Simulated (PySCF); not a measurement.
# C4H2N2: core ionisation energies

Species: fumaronitrile, C₄H₂N₂.
Atom-mapped SMILES: `[N:1]#[C:2]/[CH:3]=[CH:4]/[C:5]#[N:6]`

The calculation used delta-SCF UKS SCAN, pcX-2 on the ionised atom, pcseg-1 elsewhere, spin-free X2C (PySCF). These are vertical core ionisation energies against the vacuum level, from separate self-consistent calculations with and without the core hole.

Task: What binding energy does each computed site have?

Result: 
```json
{"atom(s)": "N1/N6", "bonded to": "C (triple bond)", "level": "N 1s", "binding energy (eV)": "405.64", "above the level's lowest (eV)": "0.00", "count": "2"}
{"atom(s)": "C3/C4", "bonded to": "C (double bond), C and H", "level": "C 1s", "binding energy (eV)": "293.02", "above the level's lowest (eV)": "+0.05", "count": "2"}
{"atom(s)": "C2/C5", "bonded to": "N (triple bond) and C", "level": "C 1s", "binding energy (eV)": "292.97", "above the level's lowest (eV)": "0.00", "count": "2"}
```

The 2 C 1s values lie within 0.05 eV of each other; Gaussian lines of 0.5 eV full width would blend them into one maximum.

Task: Which photon energy gives electrons from N 1s of N1/N6 a kinetic energy of 100 eV, and what is their de Broglie wavelength?

Result: hν = 405.64 + 100 = 505.64 eV, recoil neglected; λ = 12.264 Å/√(E/eV) = 1.23 Å.

Task: What is the longest wavelength that can ionise N 1s of N1/N6 vertically?

Result: λ = hc/E = 12398.42 eV Å / 405.64 eV = 30.565 Å.

Atoms equivalent by their bonding share one computed value, that of the first of them. Geometry: GFN2-xTB; no solvent, vibrations or thermal averaging.

Time and hardware: the PySCF run behind this (8 atoms in its input) took 14 s of wall time on one thread (processor not recorded).
